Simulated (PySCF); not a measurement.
Screening by computed properties: pick the candidate that meets the target.

Each SMILES stands for a single optimised conformer of the isolated species, non-relativistic unless stated; the electronic structure was computed with PySCF and density fitting.

The conformers computed, where there is a choice (atom-mapped SMILES and torsion angles):
- `[F:1][C:2]([F:3])([F:4])[SiH2:5][Si@H:6]([SiH3:7])[SiH2:8][PH2:9]`: F1–C2–Si5–Si6 -65°, C2–Si5–Si6–Si7 44°, Si5–Si6–Si8–P9 81°, H–P9–Si8–Si6 38°, H–P9–Si8–Si6 -55°
- `[CH3:1][CH2:2][CH2:3][n:4]1[cH:5][c:6]([SiH3:7])[n:8][n:9]1`: C1–C2–C3–N4 65°, C2–C3–N4–C5 -95°
- `[CH2:1]=[CH:2][c:3]1[p:4][cH:5][cH:6][n:7]1[CH:8]1[CH2:9][CH2:10]1`: C1–C2–C3–P4 6°, C6–N7–C8–C9 -47°

(1) Wanted: dipole moment between 2.2 D and 3 D (PBE0/pcSseg-1) and HOMO–LUMO gap above 5 eV (PBE0/pcSseg-1), at GFN2-xTB geometries. Which candidate meets both?
A. `C=Cc1pccn1C1CC1`
B. `[SiH2](C(F)(F)F)[Si@H]([SiH3])[SiH2]P`
C. `CCCn1cc([SiH3])nn1`
D. `O=S=O`

Results:

(1) B. Computed values:
```csv
species,dipole moment,HOMO–LUMO gap
O=S=O,1.96 D,6.08 eV
[SiH2](C(F)(F)F)[Si@H]([SiH3])[SiH2]P,2.50 D,6.19 eV
C=Cc1pccn1C1CC1,3.95 D,4.58 eV
CCCn1cc([SiH3])nn1,4.63 D,7.41 eV
```

Time and hardware: 4 timed runs behind this (PBE0/pcSseg-1 NMR shielding; inputs of 3 to 20 atoms) took 2 s to 2.6 min of wall time each, on one thread of AMD EPYC (where recorded). Some hosts were shared with other jobs, which can slow a run.
